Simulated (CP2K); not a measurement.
# C2H3NO (Nitrosoethylene) at GFN1-xTB, part 2 of 2

CP2K 2026.2.

## 3. The doublet cation

Contents of molecule.inp:

```
&GLOBAL
 PROJECT_NAME molecule
 RUN_TYPE ENERGY
 PRINT_LEVEL MEDIUM
&END

&FORCE_EVAL
 METHOD QUICKSTEP
 &DFT
  CHARGE 1
  MULTIPLICITY 2
  UKS T
  &QS
   METHOD XTB
   EPS_DEFAULT 1.0E-10
   &XTB
    GFN_TYPE 1
    CHECK_ATOMIC_CHARGES F
   &END
  &END
  &POISSON
   PERIODIC NONE
   POISSON_SOLVER ANALYTIC
  &END
  &SCF
   SCF_GUESS ATOMIC
   EPS_SCF 1.0E-06
   MAX_SCF 40
   &OT ON
    MINIMIZER DIIS
    PRECONDITIONER FULL_ALL
   &END
   &OUTER_SCF
    EPS_SCF 1.0E-06
    MAX_SCF 10
   &END
  &END
  &PRINT
   &MOMENTS
    PERIODIC F
    REFERENCE COM
    MAX_MOMENT 1
   &END
   &MO_CUBES
    NLUMO 3
    NHOMO -1
    WRITE_CUBE F
   &END
   &HIRSHFELD OFF
   &END
  &END
 &END
 &SUBSYS
  &CELL
   ABC [angstrom] 10.8 14.3 12.8
   PERIODIC NONE
  &END
  &COORD
   C      5.487655     8.306620     6.035690
   C      5.310455     7.205450     6.757280
   N      5.542475     5.965470     6.105600
   O      5.366035     5.004880     6.809770
   H      5.334005     9.295120     6.449160
   H      5.795795     8.218940     4.999680
   H      5.004205     7.170510     7.800320
  &END
 &END
&END
```

On the command line:

```sh
$ OMP_NUM_THREADS=1 cp2k.psmp -i molecule.inp -o molecule.out
```

What it wrote:

```text
CP2K| version string:                                       CP2K version 2026.2
 CP2K| Input file name                                              molecule.inp

 GLOBAL| Basis set file name                                           BASIS_SET
 GLOBAL| Potential file name                                           POTENTIAL
 GLOBAL| Coordinate file name                                      __STD_INPUT__
 GLOBAL| Method name                                                        CP2K
 GLOBAL| Project name                                                   molecule
 GLOBAL| Run type                                                         ENERGY
 GLOBAL| FFT library                                                       FFTW3
 GLOBAL| Diagonalization library                                       ScaLAPACK
 GLOBAL| Global print level                                               MEDIUM
 GLOBAL| Total number of message passing processes                             1
 GLOBAL| Number of threads for this process                                    1
 GLOBAL| CPU model name                                                  UNKNOWN

 CELL| Volume [angstrom^3]:                                          1976.832000
 CELL| Vector a [angstrom]:      10.800     0.000     0.000   |a| =    10.800000
 CELL| Vector b [angstrom]:       0.000    14.300     0.000   |b| =    14.300000
 CELL| Vector c [angstrom]:       0.000     0.000    12.800   |c| =    12.800000
 CELL| Angle (b,c), alpha [degree]:                                    90.000000
 CELL| Angle (a,c), beta  [degree]:                                    90.000000
 CELL| Angle (a,b), gamma [degree]:                                    90.000000
 CELL| Numerically orthorhombic:                                             YES
 CELL| Periodicity                                                          NONE

 GENERATE|  Preliminary Number of Bonds generated:                             0
 GENERATE|  Achieved consistency in connectivity generation.

 xTB| Parameter file                                             xTB1_parameters
 xTB| Basis expansion STO-NG                                                   6
 xTB| Basis expansion STO-NG for Hydrogen                                      4
 xTB| Repulsive pair potential accuracy                               0.1000E-09
 xTB| Repulsive enhancement factor                                      0.000000
 xTB| Halogen interaction potential                                            T
 xTB| Halogen interaction potential cutoff radius                         20.000
 xTB| Nonbonded interactions                                                   F
 xTB| vdW potential type:                                              DFTD3(BJ)
 xTB| D3 Dispersion: Parameter                                         dftd3.dat
 xTB| Huckel constants ks kp kd                        1.850     2.250     2.000
 xTB| Huckel constants ksp k2sh                                  2.080     2.850
 xTB| Mataga-Nishimoto exponent                                            2.000
 xTB| Repulsion potential exponent                                         1.500
 xTB| Coordination number scaling kcn(s) kcn(p) kc     0.006    -0.003    -0.005
 xTB| Electronegativity scaling                                           -0.007
 xTB| Halogen potential scaling kxr kx2                          1.300     0.440
 xTB| SCC mixer:                                                       AUTO
 xTB| tblite accuracy:                                                 1.000E+00
 xTB| tblite SCC mixer damping:                                            0.400
 xTB| tblite SCC mixer iterations:                                           250
 xTB| tblite SCC mixer memory:                                               250
 xTB| tblite SCC mixer solver:                                         GVD
 xTB| tblite SCC mixer omega0:                                         1.000E-02
 xTB| tblite SCC mixer min weight:                                     1.000E+00
 xTB| tblite SCC mixer max weight:                                     1.000E+05
 xTB| tblite SCC mixer weight factor:                                  1.000E-02

 vdW POTENTIAL|                                                   Pair Potential
 vdW POTENTIAL|          DFT-D3 (Version 3.1)
 vdW POTENTIAL|          Potential Form: S. Grimme et al, JCP 132: 154104 (2010)
 vdW POTENTIAL|          BJ Damping: S. Grimme et al, JCC 32: 1456 (2011)
 vdW POTENTIAL|          Cutoff Radius [Bohr]:                             15.00
 vdW POTENTIAL|          s6 Scaling Factor:                               1.0000
 vdW POTENTIAL|          a1 Damping Factor:                               0.6300
 vdW POTENTIAL|          s8 Scaling Factor:                               2.4000
 vdW POTENTIAL|          a2 Damping Factor:                               5.0000
 vdW POTENTIAL|          Cutoff for CN calculation:                   0.1000E-05

 ATOMIC KIND INFORMATION

  1. Atomic kind: C                                     Number of atoms:       2

     Orbital Basis Set                                             Carbon_STO-6G

       Number of orbital shell sets:                                           2
       Number of orbital shells:                                               2
       Number of primitive Cartesian functions:                               12
       Number of Cartesian basis functions:                                    4
       Number of spherical basis functions:                                    4
       Norm type:                                                              2

     AE Potential information for                                         Carbon
       Gaussian exponent of the core charge distribution:               3.373250
       Electronic configuration (s p d ...):                       2   2   0   0

  2. Atomic kind: N                                     Number of atoms:       1

     Orbital Basis Set                                           Nitrogen_STO-6G

       Number of orbital shell sets:                                           2
       Number of orbital shells:                                               2
       Number of primitive Cartesian functions:                               12
       Number of Cartesian basis functions:                                    4
       Number of spherical basis functions:                                    4
       Norm type:                                                              2

     AE Potential information for                                       Nitrogen
       Gaussian exponent of the core charge distribution:               3.555556
       Electronic configuration (s p d ...):                       2   3   0   0

  3. Atomic kind: O                                     Number of atoms:       1

     Orbital Basis Set                                             Oxygen_STO-6G

       Number of orbital shell sets:                                           2
       Number of orbital shells:                                               2
       Number of primitive Cartesian functions:                               12
       Number of Cartesian basis functions:                                    4
       Number of spherical basis functions:                                    4
       Norm type:                                                              2

     AE Potential information for                                         Oxygen
       Gaussian exponent of the core charge distribution:               3.753049
       Electronic configuration (s p d ...):                       2   4   0   0

  4. Atomic kind: H                                     Number of atoms:       3

     Orbital Basis Set                                           Hydrogen_STO-4G

       Number of orbital shell sets:                                           2
       Number of orbital shells:                                               2
       Number of primitive Cartesian functions:                               16
       Number of Cartesian basis functions:                                    2
       Number of spherical basis functions:                                    2
       Norm type:                                                              2

     AE Potential information for                                       Hydrogen
       Gaussian exponent of the core charge distribution:              12.500000
       Electronic configuration (s p d ...):                       1   0   0   0

 MOLECULE KIND INFORMATION

 All atoms are their own molecule, skipping detailed information

 TOTAL NUMBERS AND MAXIMUM NUMBERS

  Total number of            - Atomic kinds:                                   4
                             - Atoms:                                          7
                             - Shell sets:                                    14
                             - Shells:                                        14
                             - Primitive Cartesian functions:                 96
                             - Cartesian basis functions:                     22
                             - Spherical basis functions:                     22

  Maximum angular momentum of the orbital basis functions:                     1

 MODULE QUICKSTEP: ATOMIC COORDINATES IN ANGSTROM

   Atom Kind Element         X             Y             Z       Z(eff)     Mass
      1    1 C     6      5.487655      8.306620      6.035690   4.0000  12.0107
      2    1 C     6      5.310455      7.205450      6.757280   4.0000  12.0107
      3    2 N     7      5.542475      5.965470      6.105600   5.0000  14.0067
      4    3 O     8      5.366035      5.004880      6.809770   6.0000  15.9994
      5    4 H     1      5.334005      9.295120      6.449160   1.0000   1.0079
      6    4 H     1      5.795795      8.218940      4.999680   1.0000   1.0079
      7    4 H     1      5.004205      7.170510      7.800320   1.0000   1.0079

 SCF PARAMETERS         Density guess:                                    ATOMIC
                        --------------------------------------------------------
                        max_scf:                                              40
                        max_scf_history:                                       0
                        max_diis:                                              4
                        --------------------------------------------------------
                        eps_scf:                                        1.00E-06
                        eps_scf_history:                                0.00E+00
                        eps_diis:                                       0.00E+00
                        eps_eigval:                                     1.00E-05
                        --------------------------------------------------------
                        level_shift [a.u.]:                             0.000000
                        --------------------------------------------------------
                        Outer loop SCF in use
                        No variables optimised in outer loop
                        eps_scf                                         1.00E-06
                        max_scf                                               10
                        No outer loop optimization
                        step_size                                       5.00E-01

 PW_GRID| Information for grid number                                          1
 PW_GRID| Cutoff [a.u.]                                                      1.0
 PW_GRID| spherical cutoff:                                                   NO
 PW_GRID|   Bounds   1             -4       4                Points:           9
 PW_GRID|   Bounds   2             -7       7                Points:          15
 PW_GRID|   Bounds   3             -6       5                Points:          12
 PW_GRID| Volume element (a.u.^3)   8.235         Volume (a.u.^3)     13340.3238
 PW_GRID| Grid span                                                    FULLSPACE

 POISSON| Solver                                                        ANALYTIC
 POISSON| Periodicity                                                       NONE

 Extrapolation method: initial_guess

 Spin 1

 Number of electrons:                                                         11
 Number of occupied orbitals:                                                 11
 Number of molecular orbitals:                                                11

 Spin 2

 Number of electrons:                                                         10
 Number of occupied orbitals:                                                 10
 Number of molecular orbitals:                                                10

 Number of orbital functions:                                                 22
 Number of independent orbital functions:                                     22

 SCF WAVEFUNCTION OPTIMIZATION

  ----------------------------------- OT ---------------------------------------
  Minimizer      : DIIS                : direct inversion
                                         in the iterative subspace
                                         using   7 DIIS vectors
                                         safer DIIS on
  Preconditioner : FULL_ALL            : diagonalization, state selective
  Precond_solver : DEFAULT
  stepsize       :    0.15000000                  energy_gap     :    0.08000000
  eps_taylor     :   0.10000E-15                  max_taylor     :             4
  ----------------------------------- OT ---------------------------------------

  Step     Update method      Time    Convergence         Total energy    Change
  ------------------------------------------------------------------------------
     1 OT DIIS     0.15E+00    0.0     0.09249940       -12.8414606021 -1.28E+01
     2 OT DIIS     0.15E+00    0.0     0.13612536       -12.7855181695  5.59E-02
     3 OT DIIS     0.15E+00    0.0     0.02105888       -13.0063473429 -2.21E-01
     4 OT DIIS     0.15E+00    0.0     0.00270030       -13.0134283910 -7.08E-03
     5 OT DIIS     0.15E+00    0.0     0.00162564       -13.0138932712 -4.65E-04
     6 OT DIIS     0.15E+00    0.0     0.00062272       -13.0140013283 -1.08E-04
     7 OT DIIS     0.15E+00    0.0     0.00032668       -13.0140243012 -2.30E-05
     8 OT DIIS     0.15E+00    0.0     0.00026923       -13.0140357012 -1.14E-05
     9 OT DIIS     0.15E+00    0.0     0.00010578       -13.0140392200 -3.52E-06
    10 OT DIIS     0.15E+00    0.0     0.00003835       -13.0140411984 -1.98E-06
    11 OT DIIS     0.15E+00    0.0     0.00001969       -13.0140414093 -2.11E-07
    12 OT DIIS     0.15E+00    0.0     0.00000997       -13.0140414512 -4.19E-08
    13 OT DIIS     0.15E+00    0.0     0.00000422       -13.0140414654 -1.42E-08
    14 OT DIIS     0.15E+00    0.0     0.00000255       -13.0140414675 -2.10E-09
    15 OT DIIS     0.15E+00    0.0     0.00000151       -13.0140414684 -8.12E-10
    16 OT DIIS     0.15E+00    0.0     0.00000105       -13.0140414686 -2.51E-10
    17 OT DIIS     0.15E+00    0.0     0.00000057       -13.0140414687 -1.25E-10

  *** SCF run converged in    17 steps ***

  Core Hamiltonian energy:                                    -13.29971700645497
  Repulsive potential energy:                                   0.13360491670329
  Electronic energy:                                            0.15345807698535
  DFTB3 3rd order energy:                                       0.00020858513457
  Dispersion energy:                                           -0.00159604110394
  Correction for halogen bonding:                               0.00000000000000

  Total energy:                                               -13.01404146873570

  outer SCF iter =    1 RMS gradient =   0.57E-06 energy =        -13.0140414687
  outer SCF loop converged in   1 iterations or   17 steps

 MULLIKEN POPULATION ANALYSIS

 # Atom  Element  Kind  Atomic population (alpha,beta)   Net charge  Spin moment
      1   C          1           1.956274     1.939564     0.104162     0.016710
      2   C          1           1.998243     1.874636     0.127121     0.123607
      3   N          2           2.501953     2.089613     0.408434     0.412340
      4   O          3           3.243629     2.859029    -0.102658     0.384600
      5   H          4           0.429441     0.411089     0.159470     0.018352
      6   H          4           0.437137     0.427198     0.135665     0.009939
      7   H          4           0.433323     0.398871     0.167806     0.034452
 # Total charge and spin        11.000000    10.000000     1.000000

 TB_DIPOLE| Dipole type                                             non-periodic
 TB_DIPOLE| Ref. Point [Bohr]      10.24966700      12.41536283      12.17366415
 TB_DIPOLE| Moment [a.u.]           0.02322420       1.76604240      -0.27215028
 TB_DIPOLE| Moment [Debye]          0.05903002       4.48883160      -0.69173696
 TB_DIPOLE| Derivative [a.u.]       0.00000000       0.00000000       0.00000000

 -------------------------------------------------------------------------------
 ----                             MULTIGRID INFO                            ----
 -------------------------------------------------------------------------------
 total grid count     :          2756              cutoff [a.u.]            1.00

 PW_GRID| Information for grid number                                          2
 PW_GRID| Cutoff [a.u.]                                                      1.0
 PW_GRID| spherical cutoff:                                                   NO
 PW_GRID|   Bounds   1             -4       4                Points:           9
 PW_GRID|   Bounds   2             -7       7                Points:          15
 PW_GRID|   Bounds   3             -6       5                Points:          12
 PW_GRID| Volume element (a.u.^3)   8.235         Volume (a.u.^3)     13340.3238
 PW_GRID| Grid span                                                    FULLSPACE

 POISSON| Solver                                                        ANALYTIC
 POISSON| Periodicity                                                       NONE

  Eigenvalues of the occupied subspace spin            1
 ---------------------------------------------
      -1.16746931     -1.03506911     -0.95561660     -0.92933922
      -0.91808958     -0.89701835     -0.86468202     -0.80900485
      -0.78661369     -0.76688304     -0.72279300
 Fermi Energy [eV] :  -19.668198

  Eigenvalues of the occupied subspace spin            2
 ---------------------------------------------
      -1.16746931     -1.03506911     -0.95561660     -0.92933922
      -0.91808958     -0.89701835     -0.86468202     -0.80900485
      -0.78661369     -0.76688304
 Fermi Energy [eV] :  -20.867949

 ENERGY| Total FORCE_EVAL ( QS ) energy [hartree]            -13.014041468735702

 MEMORY| Estimated peak process memory [MiB]                                 153

 -------------------------------------------------------------------------------
 ----                             MULTIGRID INFO                            ----
 -------------------------------------------------------------------------------
 total grid count     :          6558              cutoff [a.u.]            1.00

 -------------------------------------------------------------------------------
 -                                                                             -
 -                                T I M I N G                                  -
 -                                                                             -
 -------------------------------------------------------------------------------
 SUBROUTINE                       CALLS  ASD         SELF TIME        TOTAL TIME
                                MAXIMUM       AVERAGE  MAXIMUM  AVERAGE  MAXIMUM
 CP2K                                 1  1.0    0.005    0.005    0.350    0.350
 qs_energies                          1  2.0    0.000    0.000    0.269    0.269
 scf_env_do_scf                       1  3.0    0.000    0.000    0.261    0.261
 scf_env_do_scf_inner_loop           17  4.0    0.001    0.001    0.251    0.251
 qs_scf_new_mos                      17  5.0    0.000    0.000    0.237    0.237
 qs_scf_loop_do_ot                   17  6.0    0.000    0.000    0.237    0.237
 ot_scf_mini                         17  7.0    0.000    0.000    0.227    0.227
 dbcsr_multiply_generic             796 10.1    0.013    0.013    0.214    0.214
 ot_mini                             17  8.0    0.000    0.000    0.154    0.154
 qs_ot_get_derivative                34  9.0    0.000    0.000    0.120    0.120
 qs_ot_get_derivative_diag           32 10.0    0.000    0.000    0.090    0.090
 make_m2s                          1592 11.1    0.006    0.006    0.088    0.088
 qs_init_subsys                       1  2.0    0.002    0.002    0.076    0.076
 qs_dispersion_pairpot_init           1  3.0    0.067    0.067    0.067    0.067
 multiply_cannon                    796 11.1    0.037    0.037    0.061    0.061
 -------------------------------------------------------------------------------

 -------------------------------------------------------------------------------
```

Wall time 0.58 s (1 thread of Arm Neoverse V1, shared host).

## 4. Results

The summary covers parts 1 to 2.

At GFN1-xTB:

| quantity | value |
| --- | --- |
| singlet C2H3NO: total energy | -13.58414 Eh |
| singlet C2H3NO: dipole moment (from atomic charges alone) | 3.64 D |
| singlet C2H3NO: HOMO energy | -11.26 eV |
| singlet C2H3NO: dispersion energy | -4.19 kJ/mol |
| doublet cation: total energy | -13.01404 Eh |
| doublet cation: HOMO energy (highest over α and β) | -19.67 eV |
| doublet cation: dispersion energy | -4.19 kJ/mol |
| vertical ionisation energy (to the doublet cation) | 15.513 eV |

**Reading.** The vertical ionisation energy comes to 15.51 eV (358 kcal/mol). xTB total energies overstate such differences by several eV unless an empirical shift is taken off; none is applied here. The dipole (singlet C2H3NO) comes from point charges on the atoms alone, without atomic dipoles, so it is partial.
